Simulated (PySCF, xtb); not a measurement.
Dimer: CH2O (SMILES C=O) (first 4 atoms) with CH2O (SMILES C=O); geometry from B3LYP-D3(BJ)/def2-TZVP, rigid monomers moved along the line of their centres of mass till C1···O6 is 3.75 Å.
(charge 0, multiplicity 1):
| atom | x (Å) | y (Å) | z (Å) |
|---|---|---|---|
| C | 0.4344 | -0.1544 | -0.1398 |
| O | -0.1445 | 0.8975 | -0.2220 |
| H | -0.1003 | -1.1209 | -0.1396 |
| H | 1.5356 | -0.2159 | -0.0809 |
| C | -0.0506 | 0.4769 | 3.9285 |
| O | 0.5161 | -0.5297 | 3.5942 |
| H | -0.2146 | 0.7163 | 4.9948 |
| H | -0.4287 | 1.2007 | 3.1850 |

Monomers are frozen at their geometry in the pair; levels with a basis set take the counterpoise correction. Rows marked so take none.

Rows in 3-21G, STO-3G carry no dispersion term and start afresh at each structure.

Programs: PySCF for 3-21G rows, STO-3G rows; xtb for the GFN methods. Values without a source in brackets are computed.

Task: One of these levels gives -2.1 kJ/mol for the interaction energy. Which one is it?
A. HF/STO-3G (no counterpoise)
B. B3LYP/3-21G (no counterpoise)
C. GFN2-xTB

Result: A, HF/STO-3G (no counterpoise). The others give -7.1 (GFN2-xTB), -5.6 (B3LYP/3-21G (no counterpoise))
